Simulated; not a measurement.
A first try at a single point in a Gaussian basis of CH5FN2O, SMILES NC(N)(O)F, using the DFT code, driven from Python.

The script reads `ch5fn2o.xyz`:
```text
10

N    -0.88220   -0.82020   -0.49970
C    -0.06070    0.26860   -0.17520
N     0.30420    0.05190    1.14330
O     1.12070    0.28900   -1.00160
F    -0.68140    1.44510   -0.27940
H    -1.20240   -0.56900   -1.47300
H    -0.32190   -1.60230   -0.55450
H    -0.49340   -0.19620    1.61180
H     0.54500    0.99290    1.56910
H     1.75520    0.08910   -0.33780
```

`ch5fn2o.py`:
```python
# -*- coding: utf-8 -*-
'''Single point of CH5FN2O.'''

import sys

import dft as az


def main():
    molecule = az.Crystal.molecule_from_extxyz('ch5fn2o.xyz')

    setup = (
        molecule
        .basis(gaussian='def2-SVP')
        .correlation('mp2')
    )
    try:
        data = setup.run(threads=1, pin='off').report
    except az.DftError as error:
        sys.exit(f'{type(error).__name__}: {error}')

    print('reference energy %16.6f eV' % data['reference_energy_ev'])
    print('total energy     %16.6f eV' % data['free_energy_ev'])
    print('occupied (up, down):', data['n_occupied'], ' virtual:', data['n_virtual'], ' frozen:', data['n_frozen'])

    print('correlation energy', round(data['free_energy_ev'] - data['reference_energy_ev'], 5), 'eV')
    cluster = data['correlation'].get('coupled_cluster')
    if cluster:
        print('cycles', cluster['cycles'], ' T1 diagnostic', round(cluster['t1_diagnostic'], 4), ' largest double', round(cluster['largest_double'], 4))


if __name__ == '__main__':
    main()
```

```console
$ python ch5fn2o.py
Traceback (most recent call last):
  File "ch5fn2o.py", line 33, in <module>
    main()
    ~~~~^^
  File "ch5fn2o.py", line 14, in main
    .basis(gaussian='def2-SVP')
     ^^^^^
AttributeError: 'Crystal' object has no attribute 'basis'
$ echo $?
1
```

Why does it end like this?

The fault: settings are called on the crystal, without .calculation(). The correction:

```diff
--- before
+++ after
@@ -12,3 +12,3 @@
     setup = (
-        molecule
+        molecule.calculation()
         .basis(gaussian='def2-SVP')
```

The mended script runs so:

```console
$ python ch5fn2o.py
reference energy     -8808.870766 eV
total energy         -8831.902720 eV
occupied (up, down): [16, 16]  virtual: [74, 74]  frozen: 5
correlation energy -23.03195 eV
```

Notes:
- Total energies depend on the basis set; only differences at equal settings carry meaning.
- The geometry is a force-field or estimated start, not a minimum of this method, and the basis set is short of its limit.
- Inner cores stay frozen, so this is valence correlation.
- Wall time of the script: 2.6 s on 1 thread of Arm Neoverse N1 (shared host), peak memory 0.21 GiB.

(A comment or docstring line of the script was reworded after the run, the code is as it ran; lines on the test bed's own set-up are left out of the output.)
